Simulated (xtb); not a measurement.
# doublet [C4H4O2]+: a first try and a second

Wanted: a single-point energy of doublet [C4H4O2]+, GFN-FF.

Program for the calculation: xtb 6.7.1.

5 further runs of the same task are left out: 1 that didn't finish, 4 set aside as unsound or not needed.

### 1 The structure to begin with

[C4H4O2]+ has 10 atoms, charge +1, and is taken as a doublet. SMILES of the parent species: `C#CCC(=O)O`. The shape is that of a PBE0-D4/def2-TZVP optimisation. This is one conformer, not always the lowest. That shape belongs to the parent species and isn't relaxed for this state.

Bond lengths: C1–C2 1.198 Å, C2–C3 1.447 Å, C3–C4 1.513 Å, C4–O5 1.195 Å, C4–O6 1.345 Å, C1–H7 1.064 Å, C3–H8 1.095 Å, C3–H9 1.095 Å, O6–H10 0.967 Å. Some angles: C1–C2–C3 179.1°, C2–C3–C4 114.2°, C3–C4–O5 126.8°, C3–C4–O6 109.7°, O5–C4–O6 123.5°, C2–C1–H7 179.4°, C2–C3–H8 110.8°, C2–C3–H9 110.8°, C4–C3–H8 107.5°, C4–C3–H9 107.5°.

### 2 The input as first written

Input file geom.xyz:

```xyz
10

C     -1.741400    -1.644500    -0.764600
C     -0.758400    -1.100700    -0.348500
C      0.438600    -0.464500     0.157300
C      0.372900     1.046800     0.185600
O     -0.544200     1.730300    -0.159200
O      1.526500     1.542000     0.667900
H     -2.619600    -2.117300    -1.135900
H      0.659700    -0.803600     1.175000
H      1.311700    -0.745200    -0.441400
H      1.437300     2.505300     0.666800
```

On the command line:

```bash
$ xtb missing_geom.xyz --scc --chrg 1 -u 1 --gff > out.txt
```

What it wrote:

```text
########################################################################
[ERROR] Program stopped due to fatal error
-2- Command line argument parsing failed
-1- prog_main: No input file given, so there is nothing to do
########################################################################
```

Standard error:

```text
ERROR STOP
Error termination. Backtrace:
abnormal termination of xtb
```

It took 0.042 s on 1 thread of Intel Xeon 6975P-C (Granite Rapids), shared host.

### 3 Diagnosis

The program refused the input.

The log says `2- Command line argument parsing failed`. What is wrong: a file that the run needs isn't there.

### 4 Second attempt

Input file mol.json:

```json
{
 "schema_name": "qcschema_molecule",
 "schema_version": 2,
 "symbols": [
  "C",
  "C",
  "C",
  "C",
  "O",
  "O",
  "H",
  "H",
  "H",
  "H"
 ],
 "geometry": [
  -3.29076907,
  -3.10765461,
  -1.44488459,
  -1.43316829,
  -2.08002155,
  -0.65856955,
  0.82883388,
  -0.87777778,
  0.29725392,
  0.70467887,
  1.97816531,
  0.35073317,
  -1.02838896,
  3.26979311,
  -0.3008444,
  2.88466693,
  2.91395768,
  1.26214808,
  -4.95032656,
  -4.00111712,
  -2.1465399,
  1.24665232,
  -1.51858391,
  2.2204282,
  2.47875376,
  -1.40822391,
  -0.83412511,
  2.71610336,
  4.73433086,
  1.26006938
 ],
 "molecular_charge": 1,
 "molecular_multiplicity": 2
}
```

On the command line:

```bash
$ xtb --gff -- mol.json | tee run.log
```

What it wrote:

```text
* xtb version 6.7.1
[...]
         ::                     SUMMARY                     ::
         :::::::::::::::::::::::::::::::::::::::::::::::::::::
         :: total energy              -0.513252528786 Eh    ::
         :: gradient norm              0.072317039811 Eh/a0 ::
         ::.................................................::
         :: bond energy               -1.931255151097 Eh    ::
         :: angle energy               0.002724547390 Eh    ::
         :: torsion energy             0.001509906203 Eh    ::
         :: repulsion energy           0.129092343695 Eh    ::
         :: electrostat energy         1.288379645574 Eh    ::
         :: dispersion energy         -0.003725289941 Eh    ::
         :: HB energy                 -0.000000962417 Eh    ::
         :: XB energy                  0.000000000000 Eh    ::
         :: bonded atm energy          0.000022431806 Eh    ::
         :: external energy            0.000000000000 Eh    ::
         :: add. restraining           0.000000000000 Eh    ::
         :: total charge               1.000000000000 e     ::
[...]
molecular dipole:
                 x           y           z       tot (Debye)
 q only:       -0.118      -1.225      -0.097       3.139
           -------------------------------------------------
          | TOTAL ENERGY               -0.513252528786 Eh   |
          | GRADIENT NORM               0.072317039811 Eh/α |
           -------------------------------------------------
########################################################################
[WARNING] Runtime exception occurred
-1- gfnff_setup: Could not read topology file.
########################################################################
[...]
```

Standard error:

```text
normal termination of xtb
```

Wall time 0.022 s (1 thread of Intel Xeon 6975P-C (Granite Rapids), shared host).

### 5 What came out

At GFN-FF:

| quantity | value |
| --- | --- |
| steric energy (arbitrary zero) | -0.51325 Eh |
| dispersion energy | -9.78 kJ/mol |
